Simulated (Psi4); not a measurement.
# C3H4F2 (SMILES F/C=C\CF) at DSD-PBEP86/6-31G(d) (density fitting for correlation, spherical functions)

Aim: the vertical singlet–triplet gap of C3H4F2 at DSD-PBEP86/6-31G* (density fitting for correlation, spherical functions), from 2 runs. 

Program for the calculation: Psi4 1.11.

2 further runs of the same task are left out: 2 set aside as unsound or not needed.

**1. The system as given**

C3H4F2 has 9 atoms, charge 0, and is taken as a singlet. As SMILES, `F/C=C\CF`. The shape is that of a PBE0-D4/def2-TZVP optimisation. This is one conformer, not always the lowest.

Bond lengths: F1–C2 1.336 Å, C2–C3 1.320 Å, C3–C4 1.485 Å, C4–F5 1.387 Å, C2–H6 1.084 Å, C3–H7 1.084 Å, C4–H8 1.095 Å, C4–H9 1.091 Å. Some angles: F1–C2–C3 122.6°, C2–C3–C4 124.9°, C3–C4–F5 109.9°, F1–C2–H6 112.2°, C3–C2–H6 125.2°, C2–C3–H7 117.2°, C4–C3–H7 117.9°, C3–C4–H8 111.0°, C3–C4–H9 111.5°, F5–C4–H8 107.0°.

**2. A single-point energy at DSD-PBEP86/6-31G(d) (density fitting for correlation, spherical functions)**

Contents of input.in:

```
memory 2200 MB

molecule molecule1 {
  0 1
  F
  C 1 r2
  C 2 r3 1 a3
  C 3 r4 2 a4 1 d4
  F 4 r5 3 a5 2 d5
  H 2 r6 3 a6 4 d6
  H 3 r7 2 a7 6 d7
  H 4 r8 5 a8 3 d8
  H 4 r9 8 a9 5 d9

  r2 = 1.336236
  r3 = 1.320348
  a3 = 122.6449
  r4 = 1.484622
  a4 = 124.87974
  d4 = -0.08389
  r5 = 1.387442
  a5 = 109.85592
  d5 = -124.72774
  r6 = 1.083636
  a6 = 125.19573
  d6 = -179.58305
  r7 = 1.083967
  a7 = 117.17873
  d7 = 0.30447
  r8 = 1.094892
  a8 = 106.9992
  d8 = 120.60351
  r9 = 1.091431
  a9 = 109.11501
  d9 = -116.85365
  units angstrom
  symmetry c1
}

set {
  basis                6-31G*
  reference            rks
  puream               true
  e_convergence        1e-09
  d_convergence        1e-08
  scf_type             pk
  dft_radial_points    99
  dft_spherical_points 590
  num_frozen_docc      5
}

energy_value = energy("dsd-pbep86")
print_variables()
```

Run with:

```sh
psi4 -i input.in -o input.out -n 1
```

input.out:

```text
[...]
  Running in c1 symmetry.
[...]
  Nuclear repulsion =  168.442565641322005
[...]
  Multiplicity = 1
[...]
  Nalpha       = 20
  Nbeta        = 20
[...]
    Number of basis functions: 78
[...]
   @RKS iter   1:  -315.30706657082698   -6.66998e-01   4.80102e-03 DIIS/ADIIS
[...]
   @RKS iter  12:  -315.37645929673249   -3.01270e-12   8.07493e-09 DIIS
[...]
    Orbital Energies [Eh]
    ---------------------
    Doubly Occupied:
       1A    -25.754180     2A    -25.706718     3A    -10.961326
       4A    -10.940836     5A    -10.872855     6A     -1.497951
       7A     -1.442658     8A     -0.995379     9A     -0.866473
      10A     -0.746112    11A     -0.681039    12A     -0.645912
      13A     -0.625425    14A     -0.611932    15A     -0.601525
      16A     -0.555193    17A     -0.521794    18A     -0.462742
      19A     -0.459403    20A     -0.349005
[...]
  @RKS Final Energy:  -315.37645929673249
   => Energetics <=
    Nuclear Repulsion Energy =            168.4425656413220054
    One-Electron Energy =                -769.1665402572047014
    Two-Electron Energy =                 296.3682525620932893
    DFT Exchange-Correlation Energy =     -11.0207372429430244
    Empirical Dispersion Energy =           0.0000000000000000
    VV10 Nonlocal Energy =                  0.0000000000000000
    Total Energy =                       -315.3764592967324916
[...]
 Multipole Moments:
 ------------------------------------------------------------------------------------
     Multipole            Electronic (a.u.)      Nuclear  (a.u.)        Total (a.u.)
 ------------------------------------------------------------------------------------
 L = 1.  Multiply by 2.5417464519 to convert [e a0] to [Debye]
 Dipole X            :         -1.6854932            2.2604607            0.5749675
 Dipole Y            :          0.0206263            0.4833088            0.5039351
 Dipole Z            :         -1.9564266            2.2445068            0.2880802
 Magnitude           :                                                    0.8170241
[...]
```

Run time: 10 s. Hardware: 1 thread of AMD EPYC 9R45 (Zen 5), shared host; peak memory 1.3 GiB.

**3. The triplet**

Contents of input.json:

```json
{
 "schema_name": "qcschema_input",
 "schema_version": 1,
 "molecule": {
  "schema_name": "qcschema_molecule",
  "schema_version": 2,
  "symbols": ["F", "C", "C", "C", "F", "H", "H", "H", "H"],
  "geometry": [-3.34727188, 1.31562733, -1.4441287, -1.43014473, -0.15835905, -2.17091737, 0.51003708, -0.67160866, -0.68842723, 0.83053463, 0.29328549, 1.92638681, 3.1305203, 1.53332378, 2.14238251, -1.67977755, -0.86681737, -4.07595028, 1.96985051, -1.89218277, -1.44677432, 0.84999881, -1.25988041, 3.29322572, -0.66631743, 1.61911734, 2.43188855],
  "molecular_charge": 0,
  "molecular_multiplicity": 3,
  "fix_symmetry": "c1",
  "fix_com": true,
  "fix_orientation": true
 },
 "driver": "energy",
 "model": {
  "method": "dsd-pbep86",
  "basis": "6-31G*"
 },
 "keywords": {
  "reference": "uks",
  "puream": true,
  "e_convergence": 1e-09,
  "d_convergence": 1e-08,
  "scf_type": "pk",
  "dft_radial_points": 99,
  "dft_spherical_points": 590,
  "num_frozen_docc": 5,
  "maxiter": 100
 }
}
```

Run with:

```sh
psi4 --qcschema input.json -n 1 --memory 2200MB
```

stdout:

```text
[...]
  Running in c1 symmetry.
[...]
  Nuclear repulsion =  168.442552202306160
[...]
  Multiplicity = 3
[...]
  Nalpha       = 21
  Nbeta        = 19
[...]
    Number of basis functions: 78
[...]
   @UKS iter   1:  -315.13261329620633   -4.92545e-01   4.51017e-03 DIIS/ADIIS
[...]
   @UKS iter  15:  -315.22838240629108   -2.95586e-12   6.61945e-09 DIIS
[...]
   @S^2 Observed:                2.014967786E+00
[...]
    Orbital Energies [Eh]
    ---------------------
    Alpha Occupied:
       1A    -25.753650     2A    -25.705254     3A    -10.940791
       4A    -10.933200     5A    -10.879883     6A     -1.498448
       7A     -1.444305     8A     -1.035821     9A     -0.878553
      10A     -0.757611    11A     -0.683121    12A     -0.653299
      13A     -0.649234    14A     -0.623287    15A     -0.606129
      16A     -0.559791    17A     -0.525084    18A     -0.479195
      19A     -0.463623    20A     -0.443614    21A     -0.200157
    Alpha Virtual:
      22A      0.189983    23A      0.204742    24A      0.241742
      25A      0.258470    26A      0.270187    27A      0.285577
[...]
  @UKS Final Energy:  -315.22838240629108
   => Energetics <=
    Nuclear Repulsion Energy =            168.4425522023061603
    One-Electron Energy =                -769.0451501684749473
    Two-Electron Energy =                 296.4143087531658693
    DFT Exchange-Correlation Energy =     -11.0400931932881630
    Empirical Dispersion Energy =           0.0000000000000000
    VV10 Nonlocal Energy =                  0.0000000000000000
    Total Energy =                       -315.2283824062910753
[...]
 Multipole Moments:
 ------------------------------------------------------------------------------------
     Multipole            Electronic (a.u.)      Nuclear  (a.u.)        Total (a.u.)
 ------------------------------------------------------------------------------------
 L = 1.  Multiply by 2.5417464519 to convert [e a0] to [Debye]
 Dipole X            :          1.8196015           -2.0144480           -0.1948465
 Dipole Y            :        -20.7448332           20.0207035           -0.7241298
 Dipole Z            :         -1.1539452            0.8889272           -0.2650179
 Magnitude           :                                                    0.7953387
[...]
```

The result, in JSON:

```text
{
 "driver": "energy",
 "model": {
  "method": "dsd-pbep86",
  "basis": "6-31G*"
 },
 "success": true,
 "return_result": -315.579478477647,
 "properties": {
  "calcinfo_nbasis": 78,
  "calcinfo_nmo": 78,
  "calcinfo_nalpha": 21,
  "calcinfo_nbeta": 19,
  "calcinfo_natom": 9,
  "nuclear_repulsion_energy": 168.44255220230616,
  "return_energy": -315.579478477647,
  "scf_one_electron_energy": -769.045150168475,
  "scf_two_electron_energy": 296.41430875316587,
  "scf_xc_energy": -11.040093193288163,
  "scf_dipole_moment": [-0.19484645893931707, -0.724129767132311, -0.2650179359540066],
  "scf_total_energy": -315.2283824062911,
  "scf_iterations": 15
 }
}
```

Run time: 18 s. Hardware: 1 thread of AMD EPYC 9R45 (Zen 5), shared host; peak memory 1.3 GiB.

**4. Summary of results**

Level: DSD-PBEP86/6-31G* (density fitting for correlation, spherical functions), 5 core orbitals frozen.

| quantity | value |
| --- | --- |
| singlet: total energy | -315.75077 Eh |
| singlet: HOMO energy (SCF part's orbitals) | -9.50 eV |
| singlet: LUMO energy (SCF part's orbitals) | 2.88 eV |
| singlet: HOMO–LUMO gap (SCF part's orbitals) | 12.38 eV |
| triplet: total energy | -315.57948 Eh |
| triplet: HOMO energy (SCF part's orbitals) (highest over α and β) | -5.45 eV |
| triplet: LUMO energy (SCF part's orbitals) (lowest over α and β) | -0.95 eV |
| triplet: ⟨S²⟩ | 2.015 |
| vertical energy of the triplet above the singlet | 4.661 eV |

What this shows: At this shape the triplet lies 4.66 eV (107 kcal/mol) above the singlet.
